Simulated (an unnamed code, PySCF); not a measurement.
Smallest direct gap on the k points sampled of zinc-blende AlN (metastable phase) at several levels of theory

No measured gap is used here.

| level (code) | value (eV) | cell (Å³/atom) |
|---|---|---|
| PBE (unnamed code) | 4.11 | 10.50 |
| rVV10 (unnamed code) | 4.01 | 10.73 |
| r²SCAN (unnamed code) | 4.78 | 10.50 |
| r²SCAN0 (unnamed code) | 6.63 | 10.50 |
| G0W0@PBE0 (PySCF) | 6.54 ± 0.10 | 10.50 |

At these levels the smallest gap is indirect and lower: PBE 3.32, rVV10 3.46, r²SCAN 3.93, r²SCAN0 5.69, G0W0@PBE0 5.79 eV. Computed values are for a static lattice.  A ± on a computed value is a rough bar: the spread of its extrapolation, a floor set from checks against published values, or a statistical error. Values are at the measured cell; rVV10 at the level's own relaxed cell. Cutoffs and k meshes differ between the levels. The unnamed code's density-functional and Hartree–Fock values are scalar-relativistic unless marked +SOC, with PAW data made under PBE.

The unnamed code is a first-principles code.
